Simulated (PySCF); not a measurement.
The vertical singlet excitations below were computed for one of the candidates. Level of theory: TDDFT CAM-B3LYP/def2-SVPD, vertical, gas phase, core orbitals frozen in the response in PySCF. Geometries: GFN2-xTB, one conformer each.

| state | ν̃ (cm⁻¹) | f | main configurations (H = HOMO, L = LUMO) |
| --- | --- | --- | --- |
| S1 | 60100 | 0.013 | H→L (68%), H→L+1 (14%) |
| S2 | 61520 | 0.0071 | H-1→L (34%), H-1→L+1 (16%), H→L (15%) |
| S3 | 65450 | 0.011 | H-2→L+1 (19%), H→L+1 (12%), H-2→L (11%) |
| S4 | 66620 | 0.0007 | H-2→L+3 (14%), H-2→L+4 (11%), H-1→L+1 (10%) |
| S5 | 69620 | 0.0064 | H→L+2 (32%), H→L+1 (26%), H-2→L+1 (10%) |
| S6 | 71270 | 0.013 | H→L+2 (41%), H→L+1 (26%) |
| S7 | 71820 | 0.019 | H-1→L (35%), H-3→L (16%) |
| S8 | 73730 | 0.0014 | H-3→L (32%), H-3→L+1 (16%), H→L+3 (10%) |

Triplets computed (Tamm–Dancoff): 6.39, 6.91, 7.00 eV.

Orbital energies (eV): HOMO-3 -12.02, HOMO-2 -11.56, HOMO-1 -11.17, HOMO -10.54, LUMO 0.69, LUMO+1 1.35, LUMO+2 1.77.

Task: Which candidate is it? All have the formula C3H5NO.
A. N-vinylformamide, `C=CNC=O`
B. acrylamide, `C=CC(N)=O`
C. lactonitrile, `C[C@H](O)C#N`

Result: C. Its S1, at 7.45 eV, is the highest among the candidates; the nearest of the others has S1 at 5.47 eV. S1 is HOMO→LUMO (68%), HOMO→LUMO+1 (14%). Löwdin shares by element: HOMO oxygen 59%, carbon 19% or more, nitrogen 8%; LUMO carbon 28% or more, oxygen 20%, hydrogen 14% or more (atoms not listed hold the other 38%). At the same level the other candidates give, for their lowest levels:
- `C=CNC=O`: 5.47 eV (f 0.001); 6.07 eV (f 0.527); 6.24 eV (f 0.002); 7.09 eV (f 0.041); 7.50 eV (f 0.028); T1 3.93 eV; HOMO -8.29, LUMO 0.53 eV
- `C=CC(N)=O`: 4.84 eV (f 0.000); 6.30 eV (f 0.039); 6.74 eV (f 0.430); 7.27 eV (f 0.012); 7.44 eV (f 0.048); T1 3.97 eV; HOMO -9.03, LUMO -0.04 eV

Conformer computed: `[CH3:1][C@H:2]([OH:3])[C:4]#[N:5]`: H–O3–C2–C1 -61°.

Timing: 3 timed runs behind this (TDDFT CAM-B3LYP/def2-SVPD; inputs of 10 atoms) took 11 to 20 s of wall time each, on one thread (processor not recorded).
